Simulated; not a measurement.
Born–Oppenheimer molecular dynamics of C3H4F (8 atoms, charge 0, multiplicity 2). It starts at the highest image of a converged band. Of that band: The profile has 2 maxima (images 2, 5) with wells between them (image 3): this band takes more than one step, which may be the mechanism or a detour left from its start path. Neighbouring images differ by up to 2.1 eV, so the band resolves the path poorly. A vibrational analysis at the climbing image gives one clearly imaginary mode, 1783i cm⁻¹: a first-order saddle point.

Level of theory: UKS LDA/STO-3G.

```json
{
 "ensemble": "NVE (velocity Verlet)",
 "time step": "0.5 fs",
 "steps asked": "200",
 "starting velocities drawn for": "100 K",
 "seed": "2652"
}
```

First frame:

```xyz
8
Properties=species:S:1:pos:R:3
C 0.387 0.777 -0.904
C -0.610 0.028 -0.416
C 0.150 -0.518 0.796
F 0.369 -1.866 0.915
H 0.460 1.476 -1.761
H -1.653 -0.139 -0.718
H -0.111 -0.049 1.782
H 1.100 0.233 0.250
```

Problem. What does the run give?

Solution. The run went to its last step.

```json
{
 "steps done": "200",
 "time covered": "100 fs",
 "mean temperature over the second half": "792 K",
 "spread of the potential energy over the second half": "13.5 meV per atom",
 "mean potential energy of the second half above the start": "-67.1 meV per atom"
}
```

The conserved energy stayed within 0.096 meV per atom of its start (net change -0.065 meV per atom), so the integration is sound. The system heated up, since it started high on the potential surface and ran downhill. A run of 0.1 ps of so small a system gives no equilibrium averages. Limits of this set-up: minimal basis.

Problem. What happens to the structure?

Solution. The step under study would form C2–H8 and break C3–H8. These pairs go: C2–H8 1.85 → 2.15 Å, C3–H8 1.33 → 1.14 Å. In the last frame they stand as before the step (other bonds may differ from the relaxed reactants and products). It ends as one piece, C3H4F. Pairs count as bonded within 1.25 times the sum of covalent radii (0.12 Å more for H–H). Another seed would give other details.

Problem. How do temperature and energy run in time?

Solution. 
```tsv
time (fs)	T (K)	potential energy less start (eV)	conserved less start (meV/atom)
0.0	100	0.000	0.00
5.0	136	-0.027	0.03
10.0	488	-0.302	-0.05
15.0	608	-0.394	0.02
20.0	1029	-0.721	-0.05
25.0	1131	-0.800	-0.02
30.0	1073	-0.754	-0.01
35.0	1061	-0.745	-0.05
40.0	750	-0.504	-0.06
45.0	498	-0.309	-0.05
50.0	449	-0.271	-0.06
55.0	585	-0.376	-0.05
60.0	793	-0.538	-0.04
65.0	890	-0.613	-0.05
70.0	809	-0.550	-0.03
75.0	763	-0.515	-0.02
80.0	777	-0.525	-0.04
85.0	780	-0.527	-0.02
90.0	979	-0.682	-0.06
95.0	995	-0.695	-0.08
100.0	806	-0.548	-0.06
```

Run time: 2.7 min on 1 thread of Arm Neoverse V2, with other jobs on the host, peak memory 0.083 GiB.
